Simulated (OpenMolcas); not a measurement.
# A workflow on triplet CHO+, part 2 of 2

OpenMolcas 26.06. The steps go on from the part before.

## 5. The energy at SC-NEVPT2(2,2)/STO-3G (run 4)

Input file step4.input:

```
&GATEWAY
BasLib
$CurrDir
Coord
3
bohr
C      0.00124722     0.00449755     0.00151178
O      0.31029303     2.00447029     0.39134338
H     -0.31154025    -2.00896784    -0.39285516
Basis
STO-3G
Group
NoSym
&SEWARD
&RASSCF
FileOrb
$CurrDir/step2.RasOrb
Spin
3
Nactel
2 0 0
Inactive
6
Ras2
2
OrbListing
Nothing
OrbAppear
Compact
&CASPT2
SC-NEVPT2
Frozen
2
```

The basis set STO-3G is read from a file made from the Basis Set Exchange's data (not shown).

Run with:

```bash
export MOLCAS_MEM=1860
pymolcas step4.input > step4.log
```

The program printed:

```text
--- Start Module: gateway ---

                                              &GATEWAY

                       available to each process: 1.9 GB of memory, 1 thread

 Basis Set     1 Label: C.STO-3G
 Basis set is read from library:.
 basistype.tbl is not found

 Basis Set     2 Label: O.STO-3G
 Basis set is read from library:.
 basistype.tbl is not found

 Basis Set     3 Label: H.STO-3G
 Basis set is read from library:.
 basistype.tbl is not found

++    Symmetry information:
      ---------------------

                    Character Table for C1

                             E
                    a        1  x, y, xy, Rz, z, xz, Ry, yz, Rx, I
--

++    Basis set information:
      ----------------------

      Basis set label: C.STO-3G.........

      Electronic valence basis set:
      ------------------
      Associated Effective Charge   6.000000 au
      Associated Actual Charge      6.000000 au
      Nuclear Model: Point charge

      Shell  nPrim  nBasis  Cartesian Spherical Contaminant
         s       6       2        X
         p       3       1        X

      Basis set label: O.STO-3G.........

      Electronic valence basis set:
      ------------------
      Associated Effective Charge   8.000000 au
      Associated Actual Charge      8.000000 au
      Nuclear Model: Point charge

      Shell  nPrim  nBasis  Cartesian Spherical Contaminant
         s       6       2        X
         p       3       1        X

      Basis set label: H.STO-3G.........

      Electronic valence basis set:
      ------------------
      Associated Effective Charge   1.000000 au
      Associated Actual Charge      1.000000 au
      Nuclear Model: Point charge

      Shell  nPrim  nBasis  Cartesian Spherical Contaminant
         s       3       1        X
--

++    Molecular structure info:
      -------------------------

                    ************************************************
                    **** Cartesian Coordinates / bohr, angstrom ****
                    ************************************************

     Center  Label                x              y              z                     x              y              z
        1      C1               0.001247       0.004498       0.001512              0.000660       0.002380       0.000800
        2      O2               0.310293       2.004470       0.391343              0.164200       1.060720       0.207090
        3      H3              -0.311540      -2.008968      -0.392855             -0.164860      -1.063100      -0.207890

                    ***************************************
                    *    InterNuclear Distances / bohr    *
                    ***************************************

               1 C1            2 O2            3 H3
    1 C1       0.000000
    2 O2       2.060915        0.000000
    3 H3       2.075429        4.136343        0.000000

                    *******************************************
                    *    InterNuclear Distances / angstrom    *
                    *******************************************

               1 C1            2 O2            3 H3
    1 C1       0.000000
    2 O2       1.090589        0.000000
    3 H3       1.098270        2.188858        0.000000

                    **************************************
                    *    Valence Bond Angles / degree    *
                    **************************************
                          Atom centers                 Phi
                      2 O2       1 C1       3 H3       179.93
--

            Nuclear Potential Energy             28.11567522 au

--- Stop Module: gateway /rc=_RC_ALL_IS_WELL_ ---

--- Start Module: seward ---

                                              &SEWARD

                       available to each process: 1.9 GB of memory, 1 thread

               SEWARD will generate:
                  Multipole Moment integrals up to order  2
                  Kinetic Energy integrals
                  Nuclear Attraction integrals (point charge)
                  One-Electron Hamiltonian integrals
                  Velocity integrals
                  Orbital angular momentum around (  0.1608   1.0375   0.2028 )
                  Velocity quadrupole around (  0.1608   1.0375   0.2028 )
                  Two-Electron Repulsion integrals

                   Integrals are discarded if absolute value <: 1.00E-14
                   Integral cutoff threshold is set to       <: 1.00E-16

            Nuclear Potential Energy             28.11567522 au

      Basis set specifications :
      Symmetry species         a
      Basis functions           11

--- Stop Module: seward /rc=_RC_ALL_IS_WELL_ ---

--- Start Module: rasscf ---

                                              &RASSCF

                       available to each process: 1.9 GB of memory, 1 thread

      Header of the ONEINT file:
      --------------------------

      OrdInt status: non-squared

      Cartesian coordinates in angstrom:
      -----------------------------------------------------
      No.  Label        X            Y            Z
      -----------------------------------------------------
       1   C1         0.00066000   0.00238000   0.00080000
       2   O2         0.16420000   1.06072000   0.20709000
       3   H3        -0.16486000  -1.06310000  -0.20789000
      -----------------------------------------------------
      Nuclear repulsion energy =   28.11567522

++    Wave function specifications:
      -----------------------------

      Number of closed shell electrons          12
      Number of electrons in active shells       2
      Max number of holes in RAS1 space          0
      Max nr of electrons in RAS3 space          0
      Number of inactive orbitals                6
      Number of active orbitals                  2
      Number of secondary orbitals               3
      Spin quantum number                      1.0
      State symmetry                             1
--

++    Orbital specifications:
      -----------------------

      Symmetry species                           1
                                                 a
      Frozen orbitals                            0
      Inactive orbitals                          6
      Active orbitals                            2
      RAS1 orbitals                              0
      RAS2 orbitals                              2
      RAS3 orbitals                              0
      Secondary orbitals                         3
      Deleted orbitals                           0
      Number of basis functions                 11
--

++    CI expansion specifications:
      ----------------------------

      Number of CSFs                             1
      Number of determinants                     1
      Number of root(s) required                 1
      Root chosen for geometry opt.              1
      CI root used                               1

      highest root included in the CI            1
      max. size of the explicit Hamiltonian      1
--

++    Optimization specifications:
      ----------------------------

      RASSCF algorithm: Conventional
      Maximum number of macro iterations       200
      Maximum number of SX iterations          100
      Threshold for RASSCF energy            1.000E-08
      Threshold for max MO rotation          1.000E-01
      Threshold for max BLB element          1.000E-04
      Level shift parameter                  5.000E-01
      Make Quasi-Newton update
--

      The MO-coefficients are taken from the file:
      step2.RasOrb
      Title: RASSCF average (pseudo-natural) orbitals

      Total molecular charge    1.00

      ************************************************************************************************************************
      *                                            Wave function control section                                             *
      ************************************************************************************************************************

                                         RASSCF iterations: Energy and convergence statistics
                                         ----------------------------------------------------

          iter iter root      energy       change     param      element    value   shift minimum  type update hh:mm:ss
 Nr of preliminary CI iterations:   1
        1   1    3    1  -111.22622267    0.00E+00   6.97E-06    4  10 1  4.53E-06   0.30   0.00    SX    NO    0:00:00
        2   1    3    1  -111.22622267   -9.65E-11  -6.12E-06    5   7 1  3.48E-06   0.30   0.00    SX    NO    0:00:00
        3   1    3    1  -111.22622267   -6.67E-11   5.38E-06    5   7 1  3.06E-06   0.30   0.00    SX    NO    0:00:00
        4   1    3    1  -111.22622267   -5.10E-11   4.74E-06    5   7 1  2.70E-06   0.30   0.00    SX    NO    0:00:00
      Convergence after  4 iterations
        5   1    3    1  -111.22622267   -3.94E-11   4.74E-06    5   7 1  2.38E-06   0.30   0.00    SX    NO    0:00:00

      ************************************************************************************************************************
                                                      Wave function printout:
                       occupation of active orbitals, and spin coupling of open shells (u,d: Spin up or down)
      ************************************************************************************************************************

      Note: transformation to natural orbitals
      has been made, which may change the order of the CSFs.

      printout of CI-coefficients larger than  0.05 for root  1
      energy=    -111.226223
      conf/sym  11     Coeff  Weight
             1  uu   1.00000 1.00000

      Natural orbitals and occupation numbers for root  1
      sym 1:   1.000000   1.000000

      ************************************************************************************************************************
      *                                                    Final results                                                     *
      ************************************************************************************************************************

++    Final optimization conditions:
      ------------------------------

      Average CI energy                            -111.22622267
      RASSCF energy for state  1                   -111.22622267
      Super-CI energy                                -0.00000000
      RASSCF energy change                           -0.00000000
      Max change in MO coefficients              -3.806E-06
      Max non-diagonal density matrix element     4.743E-06
      Maximum BLB matrix element                  2.380E-06
      (orbital pair   5,   7 in symmetry   1)
      Norm of electronic gradient            3.232E-06
--

      Final state energy(ies):
      ------------------------

::    RASSCF root number  1 Total energy:   -111.22622267
      Von Neumann Entropy (Root   1) =  1.00000

      Mulliken population analysis for root number:  1
      -----------------------------------------------

++    Molecular charges:
      ------------------

      Mulliken charges per centre
      ---------------------------

                C1      O2      H3
      Total    5.5433  7.8187  0.6380

      N-E      0.4567  0.1813  0.3620

      Total electronic charge=   14.000000

      Total            charge=    1.000000
--

      Expectation values of various properties for root number:  1
      -----------------------------------------------------------

++    Molecular properties:
      ---------------------

      Charge (e):
                      =    1.0000
      Dipole Moment (debye):
      Origin of the operator (angstrom)=    0.0851    0.5490    0.1073
                   X= -4.4623E-01               Y= -2.8805E+00               Z= -5.6233E-01           Total=  2.9686E+00
      Center of Charge (angstrom)
                     X=   -0.00780271               Y=   -0.05067415               Z=   -0.00975768
      Quadrupole Moment (debye*angstrom):
      Origin of the operator (angstrom)=    0.0851    0.5490    0.1073
                  XX= -8.6532E+00              XY=  5.6409E-01              XZ=  1.3433E-01              YY= -5.0708E+00
                  YZ=  6.9115E-01              ZZ= -8.4881E+00
      In traceless form (debye*angstrom)
                  XX= -1.8738E+00              XY=  8.4614E-01              XZ=  2.0149E-01              YY=  3.4999E+00
                  YZ=  1.0367E+00              ZZ= -1.6261E+00
--

      Mulliken spin population analysis for root number:  1
      ---------------------------------------------------

++    Molecular charges:
      ------------------

      Mulliken spin population per centre
      ---------------------------

                C1      O2      H3
      Total    1.0000  1.0000  0.0000

      Total electronic spin=    2.000000
--

      Average orbitals are written to the RASORB file
      Natural orbitals for root   1 are written to the RASORB.1 file
      Spin density orbitals for root   1 are written to the SPDORB.1 file

--- Stop Module: rasscf /rc=_RC_ALL_IS_WELL_ ---

--- Start Module: caspt2 ---

                                              &CASPT2

                       available to each process: 1.9 GB of memory, 1 thread

 ###############################################################################
 ###    WARNING: User changed nr of frozen orbitals.                         ###
 ###############################################################################

++    Wave function specifications:
      -----------------------------

      Number of closed shell electrons           8
      Number of electrons in active shells       2
      Max number of holes in RAS1 space          0
      Max number of electrons in RAS3 space      0
      Number of inactive orbitals                4
      Number of active orbitals                  2
      Number of secondary orbitals               3
      Spin quantum number                      1.0
      State symmetry                             1
      Number of CSFs                             1
      Number of CASSCF root(s) available         1
      NEVPT2 state passed to geometry opt.       1
      A file JOBMIX will be created
      This is a high spin open shell RHF reference function
--

++    Orbital specifications:
      -----------------------

      Symmetry species                           1
                                                 a
      Frozen orbitals                            2
      Inactive orbitals                          4
      Active orbitals                            2
      Secondary orbitals                         3
      Deleted orbitals                           0
      Number of basis functions                 11
--

++    NEVPT2 specifications:
      ----------------------

      Type of calculation                        SS-NEVPT2
      Internal contraction for energies          partially and strongly contracted
                                                 (PC-NEVPT2 and SC-NEVPT2)
      Denominator threshold for SC-NEVPT2        1.00E-09
      Fock operator                              state-specific
      0th-order Hamiltonian                      DYALL
      IPEA shift                                 0.00
      Real shift                                 0.00
      Imaginary shift                            0.00
      The input orbitals will be transformed to quasi-canonical
--

--------------------------------------------------------------------------------
 Estimated memory requirements:
  POLY3 :                   250042
  RHS:                      250390
  SIGMA :                   250384
  PRPCTL:                        0
 Available workspace:    232492027

++ NEVPT2 computation for group   1

********************************************************************************
 Multi-State initialization phase begins for group   1
--------------------------------------------------------------------------------
********************************************************************************
 Compute H0 matrices for state    1
--------------------------------------------------------------------------------
--------------------------------------------------------------------------------
 H0 matrices have been computed.

********************************************************************************
  NEVPT2 EQUATION SOLUTION
--------------------------------------------------------------------------------
 ###############################################################################
 ###    Location: AixRd                                                      ###
 ###    File: LUCIEX                                                         ###
 ###    Premature abort while reading buffer from disk                       ###
 ###    End of file reached                                                  ###
 ###############################################################################

--- Stop Module: caspt2 /rc=-6 ---

.########################.
.# Non-zero return code #.
.########################.

    Timing: Wall=1.20 User=0.98 System=0.22
```

Run time: 1.4 s. Hardware: 1 thread of Arm Neoverse V2, shared host; peak memory 0.37 GiB.

The run ended with an error.

## 6. A single-point energy at MRCI(2,2)/STO-3G (run 5)

Input file step5.inp:

```
* CHO MRCI
&GATEWAY
BasLib = $CurrDir
Coord
3
bohr
C      0.00124722     0.00449755     0.00151178
O      0.31029303     2.00447029     0.39134338
H     -0.31154025    -2.00896784    -0.39285516
Basis = STO-3G
Group = NoSym
&SEWARD
&RASSCF
FileOrb = $CurrDir/step2.RasOrb
Spin = 3
Nactel = 2 0 0
Inactive = 6
Ras2 = 2
OrbListing = Nothing
OrbAppear = Compact
&MOTRA
LumOrb
Frozen = 2
&GUGA
Electrons = 10
Spin = 3
Inactive = 4
Active = 2
CIAll = 1
&MRCI
SDCI
```

The basis set STO-3G is read from a file made from the Basis Set Exchange's data (not shown).

Run with:

```bash
export MOLCAS_MEM=1860
pymolcas step5.inp > step5.log
```

The program printed, shortened:

```text
--- Start Module: gateway ---
[...]
--- Stop Module: gateway /rc=_RC_ALL_IS_WELL_ ---
[...]
      Basis functions           11
[...]
      Number of active orbitals                  2
[...]
      Spin quantum number                      1.0
[...]
      Active orbitals                            2
[...]
      Number of CSFs                             1
[...]
      Number of root(s) required                 1
[...]
      Convergence after  4 iterations
[...]
      printout of CI-coefficients larger than  0.05 for root  1
      energy=    -111.226223
      conf/sym  11     Coeff  Weight
             1  uu   1.00000 1.00000
      Natural orbitals and occupation numbers for root  1
      sym 1:   1.000000   1.000000
      ************************************************************************************************************************
      *                                                    Final results                                                     *
[...]
::    RASSCF root number  1 Total energy:   -111.22622267
[...]
      Dipole Moment (debye):
      Origin of the operator (angstrom)=    0.0851    0.5490    0.1073
                   X= -4.4623E-01               Y= -2.8805E+00               Z= -5.6233E-01           Total=  2.9686E+00
      Center of Charge (angstrom)
[...]
      *** WARNING: Default frozen orbitals is overwritten by user input.
      *** Default values:   2
[...]
--- Start Module: guga ---
[...]
--- Stop Module: guga /rc=_RC_ALL_IS_WELL_ ---
--- Start Module: mrci ---
[...]
       (But an ACPF correction will be computed)
       USE THE DEFAULT ACPF G-VALUE GFAC=  0.20000000000000001
[...]
                      CI ENERGY:  -111.31735304
[...]
                ACPF CORRECTION:    -0.01907570
[...]
      Total electronic charge=   14.000000
      Total            charge=    1.000000
[...]
     ACPF CORRECTION:     -0.01907570
[...]
  CI State   1     Total energy:   -111.31735304     QDav:     -0.02516134     QACPF:     -0.01907570
[...]
--- Stop Module: mrci /rc=_RC_ALL_IS_WELL_ ---
[...]
```

It took 1.4 s on 1 thread of Arm Neoverse V2, shared host; peak memory 0.37 GiB.

## 7. Summary of results

This closing draws on all 2 parts.

| quantity | value |
| --- | --- |
| run 1, UHF/STO-3G: total energy | -111.23027 Eh |
| run 1, UHF/STO-3G: HOMO energy (highest over α and β) | -19.33 eV |
| run 1, UHF/STO-3G: LUMO energy (lowest over α and β) | -10.61 eV |
| run 1, UHF/STO-3G: ⟨S²⟩ | 2.013 |
| run 2, CASSCF(2,2)/STO-3G: total energy | -111.22622 Eh |
| run 3, CASPT2(2,2)/STO-3G: total energy | -111.28551 Eh |
| run 5, MRCI(2,2)/STO-3G: total energy | -111.31735 Eh |
| run 4, SC-NEVPT2(2,2)/STO-3G | no result (crashed) |

What this shows: Mulliken charges (run 1, UHF/STO-3G) run from +0.18 on O2 to +0.46 on C1. Mulliken charges (run 2, CASSCF(2,2)/STO-3G) run from +0.18 on O2 to +0.46 on C1. Mulliken charges (run 5, MRCI(2,2)/STO-3G) of the CASSCF density run from +0.18 on O2 to +0.46 on C1. 1 of the 5 runs did not end normally.
